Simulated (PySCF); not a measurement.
# CCSDT/STO-3G run of NClO (SMILES O=NCl)

Aim: the vertical singlet–triplet gap of NClO at CCSDT/STO-3G, from 2 runs. Input form: a Python script.

The calculation is run with PySCF 2.14.0.

20 further runs of the same task are left out: 11 that didn't finish, 9 set aside as unsound or not needed.

**1. Starting point**

NClO: 3 atoms, total charge 0, spin state singlet. SMILES: `O=NCl`. The shape is that of a GFN2-xTB optimisation.

Bond lengths: O1–N2 1.163 Å, N2–Cl3 1.793 Å. Angles: O1–N2–Cl3 115.6°.

**2. A single-point energy at CCSDT/STO-3G**

Contents of geometry.xyz:

```xyz
3
ClNO
O      0.995450    -0.326040     0.512650
N      0.005860    -0.551390    -0.056070
Cl    -1.001310     0.877440    -0.456580
```

Contents of input.py:

```python
# nitrosyl chloride
from pyscf import gto, cc

system = gto.M(
    atom='geometry.xyz',
    max_memory=1860,
    verbose=3,
    spin=0,
    basis='sto-3g',
)

myscf = system.RHF()
myscf.conv_tol = 1e-10
myscf.kernel()
if not myscf.converged:
    myscf = myscf.newton().run(myscf.mo_coeff, myscf.mo_occ)

mycc = cc.CCSDT(myscf, frozen=7)
mycc.kernel()
e_tot = mycc.e_tot
print('E = %.10f Eh' % e_tot)
```

Started as:

```
OMP_NUM_THREADS=1 python input.py
```

The program printed:

```text
converged SCF energy = -582.066509294319
_make_eris_incore_RCCSDT

WARN: A large `blksize` is being used, which may cause large memory consumption
      for storing contraction intermediates. If memory is sufficient, consider using
      `pyscf.cc.rccsdt_highm.RCCSDT` instead.

RCCSDT converged
E(RCCSDT) = -582.2345494633167   E_corr = -0.1680401689979361
E_corr(same-spin) = -0.0286863567079295
E_corr(oppo-spin) = -0.139353812290007
E = -582.2345494633 Eh
```

It took 2.2 s on 1 thread of Intel Xeon Platinum 8259CL at 2.50GHz (Skylake/Cascade Lake), shared host; peak memory 0.12 GiB.

**3. The triplet at the same level**

Contents of run.py:

```python
from pyscf import gto, cc

mol = gto.M(
    atom='''
O    0.995450  -0.326040   0.512650
N    0.005860  -0.551390  -0.056070
Cl  -1.001310   0.877440  -0.456580
''',
    max_memory=1860,
    spin=2,
    basis='sto-3g',
    verbose=4,
)

calc0 = mol.UHF()
calc0.conv_tol = 1e-10
calc0.kernel()
if not calc0.converged:
    calc0 = calc0.newton().run(calc0.mo_coeff, calc0.mo_occ)

mycc = cc.CCSDT(calc0, frozen=7)
mycc.kernel()
energy = mycc.e_tot
print('E = %.10f Eh' % energy)
```

Started as:

```
OMP_NUM_THREADS=1 python run.py
```

The program printed:

```text
PySCF version 2.14.0

[INPUT] num. atoms = 3
[INPUT] num. electrons = 32
[INPUT] charge = 0
[INPUT] spin (= nelec alpha-beta = 2S) = 2
[INPUT] symmetry False subgroup None
[INPUT] Mole.unit = angstrom
[INPUT] Symbol           X                Y                Z      unit          X                Y                Z       unit  Magmom
[INPUT]  1 O      0.995450000000  -0.326040000000   0.512650000000 AA    1.881127870698  -0.616126305653   0.968768097758 Bohr   0.0
[INPUT]  2 N      0.005860000000  -0.551390000000  -0.056070000000 AA    0.011073795090  -1.041976087824  -0.105956943804 Bohr   0.0
[INPUT]  3 Cl    -1.001310000000   0.877440000000  -0.456580000000 AA   -1.892201665788   1.658121290738  -0.862811153954 Bohr   0.0

nuclear repulsion = 89.0885641129567
number of shells = 11
number of NR pGTOs = 57
number of NR cGTOs = 19
basis = sto-3g
ecp = {}

******** <class 'pyscf.scf.uhf.UHF'> ********
method = UHF
initial guess = minao
damping factor = 0
level_shift factor = 0
DIIS = <class 'pyscf.scf.diis.CDIIS'>
diis_start_cycle = 1
diis_space = 8
diis_damp = 0
SCF conv_tol = 1e-10
SCF conv_tol_grad = None
SCF max_cycles = 50
direct_scf = True
direct_scf_tol = 1e-13
number electrons alpha = 17  beta = 15
Set gradient conv threshold to 1e-05
init E= -582.079272710457
[... the frontier-level lines of each cycle are left out ...]


[... 65 lines left out ...]
converged SCF energy = -582.040310338333  <S^2> = 2.071274  2S+1 = 3.0471455
[... 17 lines left out ...]
WARN: A large `blksize_v_aaa` is being used, which may cause large memory consumption
[... 3 lines left out ...]
WARN: A large `blksize_v_aab` is being used, which may cause large memory consumption
[... 3 lines left out ...]
Approximate memory usage estimate
    T3 memory                39.2 KB
    R3 memory                39.2 KB
    ERIs memory               486 KB
    T1-ERIs memory            486 KB
    Intermediates memory      486 KB
    Block workspace           400 KB
Init t2, MP2 energy = -0.0848535227711087
Init E_corr(UCCSDT) = -0.084853522771222
cycle =  1  E_corr(UCCSDT) = -0.096787099685  dE = -1.193357691373e-02  norm(d tamps) = 9.06248212e-02
cycle =  2  E_corr(UCCSDT) = -0.105270884142  dE = -8.483784456680e-03  norm(d tamps) = 5.45683286e-02
cycle =  3  E_corr(UCCSDT) = -0.113722391188  dE = -8.451507046695e-03  norm(d tamps) = 3.69232614e-02
cycle =  4  E_corr(UCCSDT) = -0.117374913203  dE = -3.652522014985e-03  norm(d tamps) = 1.62593783e-02
cycle =  5  E_corr(UCCSDT) = -0.117155800500  dE =  2.191127028826e-04  norm(d tamps) = 9.34691732e-03
cycle =  6  E_corr(UCCSDT) = -0.117599479732  dE = -4.436792311639e-04  norm(d tamps) = 4.76255218e-03
cycle =  7  E_corr(UCCSDT) = -0.117881936276  dE = -2.824565439996e-04  norm(d tamps) = 2.77076807e-03
cycle =  8  E_corr(UCCSDT) = -0.117771839610  dE =  1.100966660210e-04  norm(d tamps) = 1.32923739e-03
cycle =  9  E_corr(UCCSDT) = -0.117783092002  dE = -1.125239287557e-05  norm(d tamps) = 8.19169049e-04
cycle = 10  E_corr(UCCSDT) = -0.117796403066  dE = -1.331106334083e-05  norm(d tamps) = 3.51251438e-04
cycle = 11  E_corr(UCCSDT) = -0.117787717471  dE =  8.685594768701e-06  norm(d tamps) = 1.83412973e-04
cycle = 12  E_corr(UCCSDT) = -0.117780140437  dE =  7.577033848641e-06  norm(d tamps) = 8.81060536e-05
cycle = 13  E_corr(UCCSDT) = -0.117775772385  dE =  4.368052510265e-06  norm(d tamps) = 3.59897865e-05
cycle = 14  E_corr(UCCSDT) = -0.117775051315  dE =  7.210694124710e-07  norm(d tamps) = 1.73643289e-05
cycle = 15  E_corr(UCCSDT) = -0.117775347709  dE = -2.963933468658e-07  norm(d tamps) = 1.04669415e-05
cycle = 16  E_corr(UCCSDT) = -0.117775847731  dE = -5.000226956930e-07  norm(d tamps) = 5.78562707e-06
cycle = 17  E_corr(UCCSDT) = -0.117776067279  dE = -2.195474084199e-07  norm(d tamps) = 3.32787528e-06
cycle = 18  E_corr(UCCSDT) = -0.117776016793  dE =  5.048614085124e-08  norm(d tamps) = 2.14765470e-06
cycle = 19  E_corr(UCCSDT) = -0.117775944285  dE =  7.250755069965e-08  norm(d tamps) = 1.50403798e-06
cycle = 20  E_corr(UCCSDT) = -0.117775891800  dE =  5.248528386903e-08  norm(d tamps) = 9.76000940e-07
UCCSDT converged
E(UCCSDT) = -582.1580862301328   E_corr = -0.1177758917997285
E_corr(same-spin) = -0.0347371144595694
E_corr(oppo-spin) = -0.0830387773401592
E = -582.1580862301 Eh
```

Run time: 2.4 s. Hardware: 1 thread of Intel Xeon Platinum 8259CL at 2.50GHz (Skylake/Cascade Lake), shared host; peak memory 0.12 GiB.

**4. Results**

At CCSDT/STO-3G, 7 core orbitals frozen:

| quantity | value |
| --- | --- |
| singlet: total energy | -582.23455 Eh |
| singlet: dipole moment (Hartree–Fock density) | 1.36 D |
| singlet: HOMO energy (Hartree–Fock orbitals) | -9.80 eV |
| singlet: LUMO energy (Hartree–Fock orbitals) | 4.31 eV |
| singlet: HOMO–LUMO gap (Hartree–Fock orbitals) | 14.11 eV |
| singlet: correlation energy (7 core orbitals frozen) | -168.0 mEh |
| singlet: T1 diagnostic | 0.020 |
| triplet: total energy | -582.15809 Eh |
| triplet: dipole moment (Hartree–Fock density) | 0.74 D |
| triplet: HOMO energy (Hartree–Fock orbitals) (highest over α and β) | -9.48 eV |
| triplet: LUMO energy (Hartree–Fock orbitals) (lowest over α and β) | 3.03 eV |
| triplet: correlation energy (7 core orbitals frozen) | -117.8 mEh |
| triplet: ⟨S²⟩ of the reference determinant | 2.071 |
| triplet: T1 diagnostic | 0.036 |
| vertical energy of the triplet above the singlet | 2.081 eV |

In words: At this shape the triplet lies 2.08 eV (201 kJ/mol) above the singlet. In a minimal basis such a difference can be off by several eV, whatever the method. The T1 diagnostic (singlet) of 0.020 is above the customary mark for such species, so a single reference may not serve.
